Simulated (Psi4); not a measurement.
# C4H11N (tert-butylamine): wB97M-V/6-31G(d) (spherical functions)

Aim: the vertical ionisation energy of C4H11N (tert-butylamine) at wB97M-V/6-31G* (spherical functions), from 2 runs. 

Program for the calculation: Psi4 1.11.

## 1. Starting point

The species is C4H11N (16 atoms), meant as a singlet with charge 0. As SMILES, `CC(C)(C)N`. The shape is that of a PBE0-D4/def2-TZVP optimisation. This is one conformer, not always the lowest.

Bond lengths: C1–C2 1.523 Å, C2–C3 1.523 Å, C2–C4 1.530 Å, C2–N5 1.464 Å, C1–H6 1.092 Å, C1–H7 1.094 Å, C1–H8 1.092 Å, C3–H9 1.094 Å, C3–H10 1.092 Å, C3–H11 1.092 Å, C4–H12 1.094 Å, C4–H13 1.094 Å, C4–H14 1.094 Å, N5–H15 1.014 Å, N5–H16 1.014 Å. Some angles: C1–C2–C3 110.0°, C1–C2–C4 109.8°, C1–C2–N5 107.4°, C3–C2–C4 109.8°, C3–C2–N5 107.4°, C4–C2–N5 112.4°, C2–C1–H6 110.3°, C2–C1–H7 110.8°, C2–C1–H8 111.0°, C2–C3–H9 110.8°.

## 2. A single-point energy at wB97M-V/6-31G(d) (spherical functions)

Input file c4h11n.in:

```
memory 1600 mb

molecule mol {
  C     -0.239600     0.658600    -1.338700
  C     -0.060500     0.097800     0.065900
  C      1.355300     0.368900     0.557100
  C     -0.325800    -1.408700     0.058800
  N     -0.977400     0.822100     0.947900
  H     -0.050800     1.733700    -1.344200
  H     -1.260100     0.490800    -1.696400
  H      0.443500     0.177300    -2.042300
  H      1.492100    -0.009500     1.574800
  H      1.554700     1.442100     0.564700
  H      2.092300    -0.121800    -0.082800
  H     -0.212700    -1.824800     1.064200
  H      0.365500    -1.938200    -0.603300
  H     -1.344000    -1.619200    -0.281400
  H     -0.896300     0.471000     1.896000
  H     -1.936300     0.660000     0.659900
  symmetry c1
  no_reorient
  no_com
}

set {
  basis                6-31G*
  reference            rks
  puream               true
  e_convergence        1e-09
  d_convergence        1e-08
  scf_type             pk
  dft_radial_points    99
  dft_spherical_points 590
}

E, wfn = energy('wb97m-v', return_wfn=True)
```

The run is started by

```bash
$ psi4 c4h11n.in c4h11n.out -n 1
```

c4h11n.out:

```text
[...]
  Running in c1 symmetry.
[...]
  Nuclear repulsion =  200.596375154073030
[...]
  Multiplicity = 1
[...]
  Nalpha       = 21
  Nbeta        = 21
[...]
    Number of basis functions: 92
[...]
   @RKS iter   1:  -213.39658977141664   -4.63063e-01   7.84012e-03 DIIS/ADIIS
[...]
   @RKS iter  11:  -213.66921579141786   -1.39835e-11   9.12177e-09 DIIS
[...]
    Orbital Energies [Eh]
    ---------------------
    Doubly Occupied:
       1A    -14.481634     2A    -10.378768     3A    -10.329395
       4A    -10.326725     5A    -10.326696     6A     -1.010354
       7A     -0.878245     8A     -0.799670     9A     -0.799360
      10A     -0.655624    11A     -0.585843    12A     -0.564768
      13A     -0.540434    14A     -0.515802    15A     -0.488516
      16A     -0.469429    17A     -0.455065    18A     -0.448832
      19A     -0.423264    20A     -0.415496    21A     -0.325976
[...]
  @RKS Final Energy:  -213.66921579141786
   => Energetics <=
    Nuclear Repulsion Energy =            200.5963751540730300
    One-Electron Energy =                -684.1053892266659204
    Two-Electron Energy =                 292.2557767714162651
    DFT Exchange-Correlation Energy =     -22.5759252222071822
    Empirical Dispersion Energy =           0.0000000000000000
    VV10 Nonlocal Energy =                  0.1599467319659593
    Total Energy =                       -213.6692157914178551
[...]
 Multipole Moments:
 ------------------------------------------------------------------------------------
     Multipole            Electronic (a.u.)      Nuclear  (a.u.)        Total (a.u.)
 ------------------------------------------------------------------------------------
 L = 1.  Multiply by 2.5417464519 to convert [e a0] to [Debye]
 Dipole X            :          4.0555038           -4.1904677           -0.1349639
 Dipole Y            :         -7.1131187            6.6437101           -0.4694085
 Dipole Z            :         -4.4994015            4.5412009            0.0417994
 Magnitude           :                                                    0.4902110
[...]
```

Wall time 5.1 min (1 thread of AMD EPYC 9R45 (Zen 5), shared host); peak memory 1.1 GiB.

## 3. The doublet cation, same level

Input file job.dat:

```
memory 1600 MB

molecule system {
  1 2
  C
  C 1 R2
  C 2 R3 1 A3
  C 2 R4 3 A4 1 D4
  N 2 R5 3 A5 1 D5
  H 1 R6 2 A6 5 D6
  H 1 R7 6 A7 2 D7
  H 1 R8 6 A8 7 D8
  H 3 R9 2 A9 5 D9
  H 3 R10 9 A10 2 D10
  H 3 R11 10 A11 9 D11
  H 4 R12 2 A12 5 D12
  H 4 R13 12 A13 2 D13
  H 4 R14 13 A14 12 D14
  H 5 R15 2 A15 3 D15
  H 5 R16 15 A16 2 D16

  R2 = 1.522982
  R3 = 1.522912
  A3 = 109.95284
  R4 = 1.529698
  A4 = 109.75789
  D4 = 120.82637
  R5 = 1.463981
  A5 = 107.44943
  D5 = -116.64431
  R6 = 1.091566
  A6 = 110.30255
  D6 = 57.56012
  R7 = 1.094315
  A7 = 108.09982
  D7 = 121.24962
  R8 = 1.092396
  A8 = 108.81675
  D8 = 116.77095
  R9 = 1.094356
  A9 = 110.76939
  D9 = 62.11087
  R10 = 1.091593
  A10 = 108.09773
  D10 = 120.96177
  R11 = 1.092441
  A11 = 108.81128
  D11 = -116.76875
  R12 = 1.093965
  A12 = 110.63388
  D12 = -59.79958
  R13 = 1.093911
  A13 = 107.86732
  D13 = 122.45799
  R14 = 1.093973
  A14 = 107.86774
  D14 = -116.41378
  R15 = 1.014269
  A15 = 109.98793
  D15 = -62.302
  R16 = 1.014253
  A16 = 106.60066
  D16 = 119.22013
  units angstrom
  symmetry c1
  no_reorient
  no_com
}

set {
  basis                6-31G*
  reference            uks
  puream               true
  e_convergence        1e-09
  d_convergence        1e-08
  scf_type             pk
  dft_radial_points    99
  dft_spherical_points 590
  maxiter              100
}

energy("wb97m-v")
print_variables()
```

The run is started by

```bash
$ psi4 -n 1 job.dat job.out
```

job.out:

```text
[...]
  Running in c1 symmetry.
[...]
  Nuclear repulsion =  200.596399377832768
[...]
  Multiplicity = 2
[...]
  Nalpha       = 21
  Nbeta        = 20
[...]
    Number of basis functions: 92
[...]
   @UKS iter   1:  -213.17926699117470   -2.45738e-01   5.80359e-03 ADIIS/DIIS
[...]
   @UKS iter  17:  -213.33606374272162   -2.07478e-12   2.00574e-09 DIIS
[...]
   @S^2 Observed:                7.539465493E-01
[...]
    Orbital Energies [Eh]
    ---------------------
    Alpha Occupied:
       1A    -14.862516     2A    -10.625083     3A    -10.554595
       4A    -10.522170     5A    -10.522141     6A     -1.331086
       7A     -1.127161     8A     -1.014443     9A     -1.004371
      10A     -0.910467    11A     -0.889054    12A     -0.805536
      13A     -0.777848    14A     -0.733802    15A     -0.709629
      16A     -0.681355    17A     -0.668063    18A     -0.666912
      19A     -0.649876    20A     -0.623928    21A     -0.623908
    Alpha Virtual:
      22A     -0.068653    23A     -0.015478    24A      0.012772
      25A      0.030025    26A      0.064603    27A      0.066182
[...]
  @UKS Final Energy:  -213.33606374272162
   => Energetics <=
    Nuclear Repulsion Energy =            200.5963993778327676
    One-Electron Energy =                -674.2222657701775006
    Two-Electron Energy =                 282.5324628521916566
    DFT Exchange-Correlation Energy =     -22.4001560080442097
    Empirical Dispersion Energy =           0.0000000000000000
    VV10 Nonlocal Energy =                  0.1574958054757035
    Total Energy =                       -213.3360637427215920
[...]
 Multipole Moments:
 ------------------------------------------------------------------------------------
     Multipole            Electronic (a.u.)      Nuclear  (a.u.)        Total (a.u.)
 ------------------------------------------------------------------------------------
 L = 1.  Multiply by 2.5417464519 to convert [e a0] to [Debye]
 Dipole X            :          2.5837098           -2.0269088            0.5568010
 Dipole Y            :          1.2268596           -0.3308034            0.8960562
 Dipole Z            :          0.8598109           -0.2318519            0.6279590
 Magnitude           :                                                    1.2277119
[...]
```

Wall time 8.3 min (1 thread of AMD EPYC 9R45 (Zen 5), shared host); peak memory 1.1 GiB.

## 4. Results

At wB97M-V/6-31G* (spherical functions):

```
                                          quantity          value
                      singlet C4H11N: total energy  -213.66922 Eh
                     singlet C4H11N: dipole moment         1.25 D
                       singlet C4H11N: HOMO energy       -8.87 eV
                       singlet C4H11N: LUMO energy        4.11 eV
                     singlet C4H11N: HOMO–LUMO gap       12.98 eV
                      doublet cation: total energy  -213.33606 Eh
doublet cation: HOMO energy (highest over α and β)      -16.94 eV
 doublet cation: LUMO energy (lowest over α and β)       -9.14 eV
                              doublet cation: ⟨S²⟩          0.754
vertical ionisation energy (to the doublet cation)       9.066 eV
```

What this shows: The vertical ionisation energy comes to 9.07 eV (875 kJ/mol). −ε(HOMO) before ionisation, 8.87 eV, is 0.20 eV below this ionisation energy.
